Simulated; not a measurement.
The cluster C₄H₅⁺, relaxed as a singlet with RKS PBE-D4/def2-SVP, starting from the GFN1-xTB geometry. Force threshold 0.02 eV/Å.

The structure comes from a short search, and lower isomers may exist.

Start:

Cartesian coordinates in Å:
```
C 0.262 -1.199 -0.821
C -0.042 -0.083 -0.059
C 0.377 1.091 0.673
C -1.040 -0.929 -0.514
H -0.468 1.711 0.968
H 0.985 -1.828 -1.305
H -2.078 -1.193 -0.587
H 0.915 0.763 1.568
H 1.089 1.667 0.077
```

Estimate the energy that the relaxation releases and the steps that it takes.

4.5 kJ/mol, in 3 steps; 1.8 s on 4 threads of Arm Neoverse V2 on a shared host. No frequencies were taken in this run, so the end may be a saddle point.

Does the start keep its bonding?

By distances, no bond broke or formed. The bond that changes most is C4–H7, from 1.07 to 1.10 Å (atoms count from 1).

Predict the relaxed structure.


```
atom    x (Å)    y (Å)    z (Å)
  C1   0.2617  -1.2021  -0.8227
  C2  -0.0476  -0.0821  -0.0622
  C3   0.3735   1.1015   0.6745
  C4  -1.0438  -0.9352  -0.5168
  H5  -0.4786   1.7345   0.9805
  H6   1.0035  -1.8459  -1.3196
  H7  -2.1068  -1.2106  -0.5912
  H8   0.9266   0.7628   1.5808
  H9   1.1116   1.6772   0.0767
```
Bond lengths: 4 × C–C 1.37 to 1.46 Å; 5 × C–H 1.10 to 1.11 Å.
